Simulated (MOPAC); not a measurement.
**AM1 run of C2HF3O (SMILES FC1OC1(F)F)**

What is the adiabatic ionisation energy of C2HF3O at AM1? 

Program for the calculation: MOPAC 23.2.5.

5 further runs of the same task are left out: 5 set aside as unsound or not needed.

### 1 The system as given

C2HF3O: 7 atoms, total charge 0, spin state singlet. SMILES: `FC1OC1(F)F`. All atoms were displaced at random from a relaxed shape. The run starts from this shape.

Bond lengths: F1–C2 1.335 Å, C2–O3 1.422 Å, C2–C4 1.451 Å, O3–C4 1.359 Å, C4–F5 1.292 Å, C4–F6 1.325 Å, C2–H7 1.086 Å. Some angles: F1–C2–O3 114.7°, F1–C2–C4 119.5°, O3–C2–C4 56.5°, C2–O3–C4 62.8°, C2–C4–O3 60.7°, C2–C4–F5 121.0°, C2–C4–F6 121.4°, O3–C4–F5 117.3°, O3–C4–F6 116.7°, F5–C4–F6 111.0°.

### 2 A geometry optimisation at AM1

input.mop

```
am1 gradients disp gnorm=0.05 cycles=300 singlet bonds aux(precision=6) threads=1
C2HF3O
FC1OC1(F)F
F     -0.633204 1    -1.675519 1     0.233731 1
C     -0.184709 1    -0.459848 1     0.553509 1
O      1.146222 1    -0.188351 1     0.131373 1
C      0.145522 1     0.480132 1    -0.500841 1
F     -0.068528 1     0.189571 1    -1.741239 1
F      0.085441 1     1.788479 1    -0.301731 1
H     -0.429699 1    -0.191853 1     1.576512 1
```

Command:

```bash
$ mopac input.mop
```

input.out, shortened:

```text
MOPAC v23.2.5
AM1 CALCULATION RESULTS
[...]
 *  GNORM      - EXIT WHEN GRADIENT NORM DROPS BELOW 0.050
[...]
           Empirical Formula: C2 H O F3  =     7 atoms
      MOLECULAR POINT GROUP   :   C1
[...]
 CYCLE:     1 TIME:   0.000 TIME LEFT:  2.00D  GRAD.:   195.746 HEAT: -146.5302
[...]
 CYCLE:    22 TIME:   0.000 TIME LEFT:  2.00D  GRAD.:     0.042 HEAT: -157.5821
[...]
     SCF FIELD WAS ACHIEVED
[...]
                              SUM =       -157.58207 KCAL/MOL = FINAL HEAT OF FORMATION
          TOTAL ENERGY            =      -2044.95320 EV
          ELECTRONIC ENERGY       =      -5415.63409 EV
          CORE-CORE REPULSION     =       3370.68089 EV
          COSMO AREA              =        102.50 SQUARE ANGSTROMS
          COSMO VOLUME            =         86.68 CUBIC ANGSTROMS
          GRADIENT NORM           =          0.04237          =       0.01602 PER ATOM
          IONIZATION POTENTIAL    =         11.882431 EV
          HOMO LUMO ENERGIES (EV) =        -11.882  0.172
          NO. OF FILLED LEVELS    =         18
          MOLECULAR WEIGHT        =         98.0245         POINT GROUP:  C1
[...]
                             CARTESIAN COORDINATES
   1    F       -0.594365490    -1.746309741     0.288752464
   2    C       -0.214479231    -0.491941529     0.600197422
   3    O        1.120927081    -0.222484565     0.129073159
   4    C        0.077860608     0.501596859    -0.509764505
   5    F       -0.046465869     0.249753461    -1.824302254
   6    F        0.131472878     1.832441562    -0.314237769
   7    H       -0.456834960    -0.163977346     1.631353173
           Empirical Formula: C2 H O F3  =     7 atoms
      MOLECULAR POINT GROUP   :   C1
[...]
              NET ATOMIC CHARGES AND DIPOLE CONTRIBUTIONS
  ATOM NO.   TYPE          CHARGE      No. of ELECS.   s-Pop       p-Pop
    1          F          -0.105464        7.1055     1.91587     5.18960
    2          C           0.128230        3.8718     1.23683     2.63494
    3          O          -0.282934        6.2829     1.92442     4.35851
    4          C           0.289149        3.7109     1.18244     2.52841
    5          F          -0.100031        7.1000     1.91706     5.18297
    6          F          -0.109248        7.1092     1.91746     5.19179
    7          H           0.180297        0.8197     0.81970
 DIPOLE           X         Y         Z       TOTAL
 POINT-CHG.    -1.688     0.357     1.794     2.489
 HYBRID         0.160    -0.002    -0.138     0.211
 SUM           -1.528     0.355     1.657     2.282
[...]
 * JOB ENDED NORMALLY *
[...]
```

Wall time 0.06 s (1 thread of Arm Neoverse V1, shared host).

Step by step:

| step | energy from the first frame kept (eV) | largest force (eV/Å) |
| --- | --- | --- |
| 0 | 0.0000 | 4.4916 |
| 1 | -0.3336 | 1.8707 |
| 2 | -0.4005 | 1.2678 |
| 3 | -0.4175 | 1.6551 |
| 4 | -0.4423 | 0.9392 |
| 5 | -0.4539 | 0.4210 |
| 6 | -0.4645 | 0.4367 |
| 7 | -0.4737 | 0.3112 |
| 8 | -0.4766 | 0.2386 |
| 9 | -0.4772 | 0.1273 |
| 10 | -0.4777 | 0.0640 |
| 11 | -0.4781 | 0.0605 |
| 12 | -0.4787 | 0.0650 |
| 13 | -0.4789 | 0.0697 |
| 14 | -0.4791 | 0.0331 |
| 15 | -0.4792 | 0.0181 |
| 16 | -0.4792 | 0.0114 |
| 17 | -0.4792 | 0.0105 |
| 18 | -0.4792 | 0.0093 |
| 19 | -0.4792 | 0.0057 |
| 20 | -0.4793 | 0.0034 |
| 21 | -0.4793 | 0.0012 |

After the run. Bond lengths: F1–C2 1.347 Å, C2–O3 1.441 Å, C2–C4 1.518 Å, O3–C4 1.421 Å, C4–F5 1.344 Å, C4–F6 1.346 Å, C2–H7 1.109 Å. Some angles: F1–C2–O3 111.1°, F1–C2–C4 119.6°, O3–C2–C4 57.3°, C2–O3–C4 64.0°, C2–C4–O3 58.6°, C2–C4–F5 125.1°, C2–C4–F6 123.3°, O3–C4–F5 114.3°, O3–C4–F6 114.1°, F5–C4–F6 109.3°.

### 3 The doublet cation: a geometry optimisation at AM1

mol.mop

```
AM1 DISP DOUBLET GNORM=0.05 CHARGE=1 CYCLES=300 THREADS=1 AUX(PRECISION=6)
optimise of C2HF3O

F -0.594365 1 -1.746310 1 0.288752 1
C -0.214479 1 -0.491942 1 0.600197 1
O 1.120927 1 -0.222485 1 0.129073 1
C 0.077861 1 0.501597 1 -0.509765 1
F -0.046466 1 0.249753 1 -1.824302 1
F 0.131473 1 1.832442 1 -0.314238 1
H -0.456835 1 -0.163977 1 1.631353 1
```

Command:

```bash
$ mopac mol.mop
```

mol.out, shortened:

```text
MOPAC v23.2.5
AM1 CALCULATION RESULTS
[...]
 *  GNORM      - EXIT WHEN GRADIENT NORM DROPS BELOW 0.050
[...]
           Empirical Formula: C2 H O F3  =     7 atoms
      MOLECULAR POINT GROUP   :   C1
[...]
 CYCLE:     1 TIME:   0.008 TIME LEFT:  2.00D  GRAD.:   225.144 HEAT:  110.9548
[...]
 CYCLE:   116 TIME:   0.000 TIME LEFT:  2.00D  GRAD.:     0.040 HEAT:  38.69911
[...]
     SCF FIELD WAS ACHIEVED
[...]
                              SUM =         38.69911 KCAL/MOL = FINAL HEAT OF FORMATION
          TOTAL ENERGY            =      -2036.44164 EV
          ELECTRONIC ENERGY       =      -5230.08937 EV
          CORE-CORE REPULSION     =       3193.64773 EV
          COSMO AREA              =        108.69 SQUARE ANGSTROMS
          COSMO VOLUME            =         90.46 CUBIC ANGSTROMS
          GRADIENT NORM           =          0.04038          =       0.01526 PER ATOM
          IONIZATION POTENTIAL    =         16.824236 EV
          ALPHA SOMO LUMO (EV)    =        -16.824 -7.668
          BETA  SOMO LUMO (EV)    =        -20.404 -7.658
          NO. OF ALPHA ELECTRONS  =         18
          NO. OF BETA  ELECTRONS  =         17
          MOLECULAR WEIGHT        =         98.0245         POINT GROUP:  Cs
[...]
              NET ATOMIC CHARGES AND DIPOLE CONTRIBUTIONS
  ATOM NO.   TYPE          CHARGE      No. of ELECS.   s-Pop       p-Pop
    1          F           0.061684        6.9383     1.90282     5.03550
    2          C           0.482868        3.5171     1.29196     2.22518
    3          O          -0.211412        6.2114     1.85527     4.35614
    4          C           0.361826        3.6382     1.33958     2.29859
    5          F           0.012117        6.9879     1.90518     5.08271
    6          F           0.009941        6.9901     1.90535     5.08471
    7          H           0.282976        0.7170     0.71702
 DIPOLE           X         Y         Z       TOTAL
 POINT-CHG.    -4.137    -1.560     3.123     5.413
 HYBRID         0.591    -0.148    -0.198     0.641
 SUM           -3.546    -1.709     2.924     4.903
[...]
                    (S**2)  =    0.756821
[...]
 * JOB ENDED NORMALLY *
[...]
```

Run time: 0.28 s. Hardware: 1 thread of Arm Neoverse V1, shared host.

Steps, from the record of the run:

| step | energy from the first frame kept (eV) | largest force (eV/Å) |
| --- | --- | --- |
| 0 | 0.0000 | 7.0116 |
| 5 | -1.4782 | 2.9934 |
| 10 | -2.4354 | 1.4753 |
| 15 | -2.7764 | 0.7139 |
| 20 | -2.9514 | 1.0376 |
| 25 | -3.1149 | 0.4292 |
| 30 | -3.1257 | 0.0719 |
| 35 | -3.1263 | 0.0232 |
| 40 | -3.1288 | 0.1828 |
| 45 | -3.1317 | 0.0529 |
| 50 | -3.1323 | 0.0205 |
| 55 | -3.1325 | 0.0148 |
| 60 | -3.1327 | 0.0080 |
| 65 | -3.1328 | 0.0212 |
| 70 | -3.1328 | 0.0669 |
| 75 | -3.1329 | 0.0204 |
| 80 | -3.1331 | 0.0257 |
| 85 | -3.1332 | 0.0134 |
| 90 | -3.1332 | 0.0194 |
| 95 | -3.1333 | 0.0526 |
| 100 | -3.1333 | 0.0045 |
| 105 | -3.1333 | 0.0032 |
| 110 | -3.1333 | 0.0053 |
| 115 | -3.1333 | 0.0010 |

After the run. Bond lengths: F1–C2 1.296 Å, C2–O3 1.305 Å, O3–C4 1.455 Å, C4–F5 1.301 Å, C4–F6 1.302 Å, C2–H7 1.118 Å. Angles: F1–C2–O3 110.1°, C2–O3–C4 120.4°, O3–C4–F5 109.3°, O3–C4–F6 109.5°, F5–C4–F6 119.3°, F1–C2–H7 122.6°, O3–C2–H7 127.3°.

### 4 What came out

At AM1:

| quantity | value |
| --- | --- |
| run 1, AM1: total energy at the end | -75.15064 Eh |
| run 1, AM1: dipole moment | 2.28 D |
| run 1, AM1: HOMO energy | -11.88 eV |
| run 1, AM1: LUMO energy | 0.17 eV |
| run 1, AM1: HOMO–LUMO gap | 12.05 eV |
| run 1, AM1: heat of formation | -157.6 kcal/mol |
| doublet cation: total energy at the end | -74.83785 Eh |
| doublet cation: HOMO energy (over α and β) | -16.82 eV |
| doublet cation: LUMO energy (over α and β) | -7.67 eV |
| doublet cation: heat of formation | 38.7 kcal/mol |
| doublet cation: ⟨S²⟩ | 0.757 |
| adiabatic ionisation energy (to the doublet cation, no zero-point term) | 8.512 eV |

In words: The adiabatic ionisation energy (to the doublet cation, no zero-point term) is 8.51 eV (196 kcal/mol). The second species lost a bond as it relaxed, so this leads to another structure. The optimisation (run 1, AM1) took 21 steps and changed the energy by -0.479 eV. The optimisation (doublet cation) took 115 steps and changed the energy by -3.133 eV. Bonds broke or formed on the way.
